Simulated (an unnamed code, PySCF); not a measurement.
Gas-phase reaction (SMILES): C=C (C2H4) [ethene] → [CH]=C + H atom; the C-H bond at the site shown breaks (other sites are not compared here).

Geometries: B3LYP-D3(BJ)/def2-TZVP minima from the unnamed code. Correlated levels leave the core frozen unless marked. Open shells are spin-unrestricted. No spin-orbit coupling. Non-relativistic. CBS(X,Y): correlation extrapolated as X^-3; Hartree-Fock from the larger set. Markedly spin-contaminated UHF reference, which strains HF, MP2 and, less, CCSD(T): [CH]=C. Thermal terms are rigid-rotor harmonic-oscillator values from B3LYP-D3(BJ) frequencies (PySCF) at 298.15 K and 1 atm. 1 Eh = 627.5095 kcal/mol. Atoms have translation alone. Electronic entropy comes from spin alone.

| species | E, CCSD(T)/CBS(cc-pVTZ,cc-pVQZ) (unnamed code) (Eh) | E, PBE-D3(BJ)/def2-TZVPD (unnamed code + dftd3) (Eh) | H - E (Eh) | G - E (Eh) |
|---|---|---|---|---|
| C=C (C2H4) | -78.47456 | -78.50286 | 0.05494 | 0.03009 |
| [CH]=C | -77.78588 | -77.82190 | 0.04047 | 0.01395 |
| H atom | -0.49995 | -0.49962 | 0.00236 | -0.01065 |

**Question.** Work out ΔE and ΔH, ΔG, ΔS and the equilibrium constant at 298.15 K at the first level, then ΔH at the second.

**Answer.** 
1. ΔE = [(-77.78588) + (-0.49995)] - [(-78.47456)] = 0.18873 Eh = 118.4 kcal/mol at CCSD(T)/CBS(cc-pVTZ,cc-pVQZ).
2. The terms H - E add up to -0.01211 Eh, so ΔH = (0.18873 + (-0.01211))×627.5095 = 110.8 kcal/mol.
3. The terms G - E add up to -0.02679 Eh, so ΔG = 101.6 kcal/mol, and ΔS = (-0.01211 - (-0.02679))×627509.5/298.15 = 30.9 cal/(mol K).
4. log10 K = -ΔG/(RT ln 10) = -74.5, with RT ln 10 = 1.3642 kcal/mol.
5. With ΔH and ΔS taken as constant, ΔG changes sign near ΔH/ΔS = 3590 K, a rough figure that leaves out heat capacities.
6. At PBE-D3(BJ)/def2-TZVPD the same steps give ΔE = 113.8 and ΔH = 106.2 kcal/mol, a shift of -4.6 from the first level.
7. Tabulated enthalpies of formation (C=C (C2H4) 12.6 kcal/mol, ATcT 1.112; [CH]=C 71.6 kcal/mol, G2/97 table; H atom 52.1 kcal/mol, ATcT 1.112) give ΔH = 111.1, so the errors are -0.3 and -4.9 kcal/mol; the tables hold anharmonic motion, scalar relativity, spin-orbit effects, which both levels lack, and core correlation, which the frozen-core level lacks. G2/97 and CRC values are older and not checked against later work.
